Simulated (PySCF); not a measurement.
H$_{2}$S, charge -1, doublet, at the geometry of the source list (a state made from the parent by changing its charge; the spin is typed, not shown lowest) (in this run its highest filled SCF level lies above zero, so its values depend strongly on the basis, on diffuse functions most of all). Base run: M062X/def2-TZVP (PySCF).

PySCF was given this input:
```python
from pyscf import gto, scf, dft

mol = gto.Mole()
mol.atom = '''
    S    -0.036100    0.612300   -0.000000
    H    -0.937100   -0.362400   -0.000000
    H     0.973200   -0.249900    0.000000
'''
mol.basis = 'def2-tzvp'
mol.charge = -1
mol.spin = 1
mol.verbose = 4
mol.build()

mf = dft.UKS(mol)
mf.xc = 'm062x'
mf.kernel()
```

The base run was repeated with changes; each row names its change, and settings that it needs were set with it.

| change | ΔE vs base (mEh) | fitting functions |
|---|---|---|
| base | 0.000 | - |
| auxbasis = even-tempered beta=3.0 | -0.864 | 187 |
| auxbasis = even-tempered beta=1.6 | 0.007 | 408 |
| auxbasis = autoaux | -0.004 | 294 |
| auxbasis = def2-universal-jkfit | -0.007 | 164 |
| only_dfj = on; auxbasis = def2-universal-jfit | -1.008 | 73 |
| auxbasis = def2-universal-jfit | 1258.7 | 73 |
| auxbasis = cc-pvqz-jkfit | -0.017 | 250 |
| auxbasis = cc-pvtz-ri | -5.500 | 182 |
| auxbasis = even-tempered beta=2.0 | 0.016 | 283 |

A fitting set is made for a task (jfit for Coulomb, jkfit for Coulomb and exchange, ri for correlation) and for a family of orbital bases.

Open shells are given as the SCF converged; they aren't shown to be the lowest states, and a large step between rows can be another state.
